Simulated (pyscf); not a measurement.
Thermochemistry of product channels of F–SiH₂–O–SiH₃ + F–C•(F)–F on the doublet surface, in kJ/mol, from ωB97M-D3(BJ)/def2-TZVP energies (ideal gas, 1 atm, RRHO with modes under 100 cm⁻¹ raised to 100, one conformer, R ln 2 for chiral ones without a mode under 150 cm⁻¹). Single points on ωB97X-D3(BJ)/def2-SVP structures (PySCF, gas phase).

| products | ΔE | ΔH(298 K) | ΔG(600 K) | ΔG(1200 K) |
|---|---|---|---|---|
| F–C•(F)–SiH(F)–O–SiH₃ + HF | -46.8 | -44.8 | -37.4 | … |
| F–SiH(F)–O–SiH₃ + F–CH•–F | -200.5 | -194.8 | -199.4 | … |
| F–SiH(O–SiH₃)–C(F)(F)–F + H• | +31.5 | +20.5 | +61.0 | … |

### Question
Some entries are withheld; supply them.

### Answer

- F–C•(F)–SiH(F)–O–SiH₃ + HF, ΔG(1200 K): -37.2
- F–SiH(F)–O–SiH₃ + F–CH•–F, ΔG(1200 K): -203.8
- F–SiH(O–SiH₃)–C(F)(F)–F + H•, ΔG(1200 K): +89.1

These are energies of the channels, which say nothing of barriers.
